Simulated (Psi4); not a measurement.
**C2H3N3 (1H-1,2,4-triazole) at DSD-PBEP86/def2-SVP (density fitting for correlation)**

What is the vertical singlet–triplet gap of C2H3N3 (1H-1,2,4-triazole) at DSD-PBEP86/def2-SVP (density fitting for correlation)? 

The results are computed with Psi4 1.11.

2 further runs of the same task are left out: 2 set aside as unsound or not needed.

## 1. The molecule

C2H3N3: 8 atoms, total charge 0, spin state singlet. SMILES: `c1nc[nH]n1`. The shape is that of a PBE0-D4/def2-TZVP optimisation.

Bond lengths: C1–N2 1.355 Å, N2–C3 1.313 Å, C3–N4 1.340 Å, C1–N5 1.316 Å, N4–N5 1.340 Å, C1–H6 1.079 Å, C3–H7 1.080 Å, N4–H8 1.005 Å. Some angles: C1–N2–C3 102.7°, N2–C1–N5 115.0°, N2–C3–N4 109.8°, C3–N4–N5 110.5°, C1–N5–N4 102.0°, N2–C1–H6 123.3°, N5–C1–H6 121.6°, N2–C3–H7 126.7°, N4–C3–H7 123.6°, C3–N4–H8 129.4°.

## 2. The energy at DSD-PBEP86/def2-SVP (density fitting for correlation)

Input file calc.py:

```python
import psi4

psi4.set_memory('2200 MB')
psi4.set_num_threads(1)
psi4.core.set_output_file('output.dat', False)

m = psi4.geometry("""
0 1
C
N 1 1.354958
C 2 1.31272 1 102.67946
N 3 1.340302 2 109.76834 1 -0.00244
N 1 1.315964 2 115.04325 3 0.00244
H 1 1.079241 5 121.64106 4 -179.99917
H 3 1.079613 2 126.67281 1 179.99853
H 4 1.005434 5 120.10942 1 -179.99957
symmetry c1
no_reorient
no_com
""")

options = {'puream': True, 'e_convergence': 1e-09, 'd_convergence': 1e-08, 'scf_type': 'pk', 'dft_radial_points': 99, 'dft_spherical_points': 590, 'num_frozen_docc': 5}
psi4.set_options(options)

e_tot = psi4.energy("dsd-pbep86/def2-SVP")
print(f'total energy {e_tot:.8f} hartree = {e_tot * 27.211386:.5f} eV')
```

Launch:

```bash
python calc.py
```

output.dat:

```text
[...]
  Running in c1 symmetry.
[...]
  Nuclear repulsion =  166.512742164259521
[...]
  Multiplicity = 1
[...]
  Nalpha       = 18
  Nbeta        = 18
[...]
    Number of basis functions: 85
[...]
   @RKS iter   1:  -241.10046217998939   -5.54159e-02   4.67497e-03 ADIIS/DIIS
[...]
   @RKS iter  13:  -241.18689257679466   -2.58638e-12   5.19770e-09 DIIS
[...]
    Orbital Energies [Eh]
    ---------------------
    Doubly Occupied:
       1A    -15.226070     2A    -15.160689     3A    -15.124641
       4A    -10.947697     5A    -10.915177     6A     -1.310763
       7A     -1.096874     8A     -1.018996     9A     -0.795692
      10A     -0.767449    11A     -0.711242    12A     -0.593450
      13A     -0.591892    14A     -0.542471    15A     -0.448395
      16A     -0.396742    17A     -0.389355    18A     -0.350367
[...]
  @RKS Final Energy:  -241.18689257679466
   => Energetics <=
    Nuclear Repulsion Energy =            166.5127421642595209
    One-Electron Energy =                -655.9612542957136156
    Two-Electron Energy =                 257.5723676996759650
    DFT Exchange-Correlation Energy =      -9.3107481450165412
    Empirical Dispersion Energy =           0.0000000000000000
    VV10 Nonlocal Energy =                  0.0000000000000000
    Total Energy =                       -241.1868925767946621
[...]
 Multipole Moments:
 ------------------------------------------------------------------------------------
     Multipole            Electronic (a.u.)      Nuclear  (a.u.)        Total (a.u.)
 ------------------------------------------------------------------------------------
 L = 1.  Multiply by 2.5417464519 to convert [e a0] to [Debye]
 Dipole X            :         -0.0000087            0.0000087           -0.0000001
 Dipole Y            :         -0.1578069           -0.9720629           -1.1298698
 Dipole Z            :         -0.2411318            0.6262144            0.3850825
 Magnitude           :                                                    1.1936893
[...]
```

The script printed:

```text
total energy -241.58008274 hartree = -6573.72888 eV
```

Wall time 30 s (1 thread of AMD EPYC 7R43 (Zen 3), shared host); peak memory 1.3 GiB.

## 3. The triplet at the same level

Input file input.in:

```
memory 2200 MB

molecule {
  0 3
  C     -0.530960     1.103010    -0.164660
  N      0.765900     0.955480     0.199070
  C      0.902380    -0.348850     0.256780
  N     -0.258410    -0.940460    -0.057820
  N     -1.193820    -0.021370    -0.332430
  H     -1.000220     2.063970    -0.309960
  H      1.798670    -0.892590     0.514800
  H     -0.483540    -1.919190    -0.105790
  units angstrom
  symmetry c1
}

set {
  basis                def2-SVP
  reference            uks
  puream               true
  e_convergence        1e-09
  d_convergence        1e-08
  scf_type             pk
  dft_radial_points    99
  dft_spherical_points 590
  num_frozen_docc      5
  maxiter              100
}

energy_value, wavefunction = energy('dsd-pbep86', return_wfn=True)
```

Launch:

```bash
psi4 input.in input.out -n 1
```

input.out:

```text
[...]
  Running in c1 symmetry.
[...]
  Nuclear repulsion =  166.512759256757988
[...]
  Multiplicity = 3
[...]
  Nalpha       = 19
  Nbeta        = 17
[...]
    Number of basis functions: 85
[...]
   @UKS iter   1:  -240.91495387340248    1.30094e-01   4.82505e-03 DIIS/ADIIS
[...]
   @UKS iter  19:  -241.02647149242472   -5.08749e-12   7.48265e-09 DIIS
[...]
   @S^2 Observed:                2.141551017E+00
[...]
    Orbital Energies [Eh]
    ---------------------
    Alpha Occupied:
       1A    -15.187513     2A    -15.161459     3A    -15.127039
       4A    -10.938578     5A    -10.924335     6A     -1.326690
       7A     -1.097112     8A     -1.046545     9A     -0.799436
      10A     -0.777393    11A     -0.712618    12A     -0.648727
      13A     -0.592778    14A     -0.547719    15A     -0.463254
      16A     -0.452988    17A     -0.418746    18A     -0.400332
      19A     -0.185032
    Alpha Virtual:
      20A      0.131711    21A      0.136333    22A      0.176779
      23A      0.188453    24A      0.279212    25A      0.311642
[...]
  @UKS Final Energy:  -241.02647149242472
   => Energetics <=
    Nuclear Repulsion Energy =            166.5127592567579882
    One-Electron Energy =                -655.8409592778402839
    Two-Electron Energy =                 257.6375926344146592
    DFT Exchange-Correlation Energy =      -9.3358641057570733
    Empirical Dispersion Energy =           0.0000000000000000
    VV10 Nonlocal Energy =                  0.0000000000000000
    Total Energy =                       -241.0264714924247187
[...]
 Multipole Moments:
 ------------------------------------------------------------------------------------
     Multipole            Electronic (a.u.)      Nuclear  (a.u.)        Total (a.u.)
 ------------------------------------------------------------------------------------
 L = 1.  Multiply by 2.5417464519 to convert [e a0] to [Debye]
 Dipole X            :         -0.3881975            0.4936342            0.1054367
 Dipole Y            :          0.0872137           -1.0343636           -0.9471499
 Dipole Z            :         -0.1095150            0.1531891            0.0436741
 Magnitude           :                                                    0.9540006
[...]
```

Run time: 57 s. Hardware: 1 thread of AMD EPYC 7R43 (Zen 3), shared host; peak memory 1.3 GiB.

## 4. Outcome

Level: DSD-PBEP86/def2-SVP (density fitting for correlation), 5 core orbitals frozen.

| quantity | value |
| --- | --- |
| singlet: total energy | -241.58008 Eh |
| singlet: HOMO energy (SCF part's orbitals) | -9.53 eV |
| singlet: LUMO energy (SCF part's orbitals) | 2.67 eV |
| singlet: HOMO–LUMO gap (SCF part's orbitals) | 12.20 eV |
| triplet: total energy | -241.38181 Eh |
| triplet: HOMO energy (SCF part's orbitals) (highest over α and β) | -5.03 eV |
| triplet: LUMO energy (SCF part's orbitals) (lowest over α and β) | -1.50 eV |
| triplet: ⟨S²⟩ | 2.142 |
| vertical energy of the triplet above the singlet | 5.395 eV |

In words: At this shape the triplet lies 5.40 eV (521 kJ/mol) above the singlet. ⟨S²⟩ (triplet) is 2.14 where a pure triplet has 2.00: the reference is spin-contaminated.
